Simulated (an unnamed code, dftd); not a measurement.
Species: HO$_{2}$, charge 0, doublet. HO2 (SMILES [O]O, doublet).
B3LYP-D3(BJ)/def2-TZVP minimum from the unnamed code:
```
O
H 1 0.9780
O 1 1.3260 2 105.56
```
Charge 0, spin multiplicity 2.

Property: enthalpy of formation at 298 K (by atomisation, with harmonic B3LYP-D3(BJ) thermal terms and the atoms' measured values of the G2/97 table; no spin-orbit terms), in kcal/mol. Radicals and triplets start from unrestricted determinants; spin-orbit coupling is neglected. Correlated methods leave the cores frozen. Rows without X2C or -DK are non-relativistic. CBS(X,Y): correlation extrapolated as X^-3, Hartree-Fock from the larger set (Q,5: extrapolated as (X+1)exp(-9√X)). A bracket is a step between two methods taken in the basis named. Functionals run without relativity, which enters their misses. 'core' is core correlation in cc-pwCVTZ, 'X2C' scalar relativity in cc-pVTZ-DK, both at CCSD(T). Where a partner has so few electrons that a lower coupled-cluster level is exact, that level stands in.

Compared with CCSD(T)/CBS(cc-pVQZ,cc-pV5Z) + [CCSDT(Q) - CCSD(T)]/cc-pVTZ + [CCSDTQ - CCSDT(Q)]/cc-pVDZ + core + X2C (unnamed code): 2.3 kcal/mol.

Costs are rough ratios of core time, to one figure, on one kind of shared machine, summed over the single points of the molecules; atoms, geometries and frequencies are left out. The first row took roughly 4 core seconds; short runs hold start-up time.

```csv
level,program,cost relative to the first row
r2SCAN-D4/def2-TZVPD,unnamed code + dftd4,1
CCSD(T)/aug-cc-pVDZ,unnamed code,3
CCSD(T)/aug-cc-pVTZ,unnamed code,10
CCSDTQ/cc-pVDZ,unnamed code,600
CCSDT(Q)/aug-cc-pVTZ,unnamed code,1000
```

Among the rows that cost no more than CCSD(T)/aug-cc-pVTZ, which comes nearest?

r2SCAN-D4/def2-TZVPD.
| level | difference (kcal/mol) |
|---|---|
| r2SCAN-D4/def2-TZVPD | -4.2 |
| CCSD(T)/aug-cc-pVDZ | 18.6 |
| CCSD(T)/aug-cc-pVTZ | 6.7 |
| CCSDTQ/cc-pVDZ | 24.3 |
| CCSDT(Q)/aug-cc-pVTZ | 6.1 |
